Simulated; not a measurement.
Reaction: C2H5NO (SMILES CC(N)=O) + H+ → C2H6NO+ (SMILES O=C([NH3+])C) (another site lies 16 kcal/mol lower at wB97M-V/def2-TZVPD)
Each species at its own B3LYP-D3(BJ)/def2-TZVP minimum, one conformer.

Quantity: proton affinity (electronic), positive where energy is released, in kJ/mol. Radicals and triplets start from unrestricted determinants; spin-orbit coupling is neglected. CBS(X,Y): correlation extrapolated as X^-3, Hartree-Fock from the larger set. A bracket is a step between two methods taken in the basis named. Functionals run without relativity, which enters their misses. Double hybrids freeze cores in their MP2 part. 'core' is core correlation in cc-pwCVTZ, 'X2C' scalar relativity in cc-pVTZ-DK, both at CCSD(T).

CCSD(T)/CBS(cc-pVTZ,cc-pVQZ) + [CCSDT(Q) - CCSD(T)]/cc-pVDZ + core + X2C gives 830.4 kJ/mol.

Q: How far off this value is PBE/def2-TZVPD, in which direction, and which of these levels come nearer: PBE0/def2-TZVPD, wB97M-V/def2-TZVPD, B2PLYP/def2-TZVPD, CCSD(T)/CBS(cc-pVTZ,cc-pVQZ) + core + X2C?

A: PBE gives 825.9 kJ/mol, 4.5 kJ/mol below it. Differences of the others: PBE0/def2-TZVPD -4.7; wB97M-V/def2-TZVPD -14.6; B2PLYP/def2-TZVPD -6.9; CCSD(T)/CBS(cc-pVTZ,cc-pVQZ) + core + X2C -0.3 kJ/mol. Nearer than PBE: CCSD(T)/CBS(cc-pVTZ,cc-pVQZ) + core + X2C.
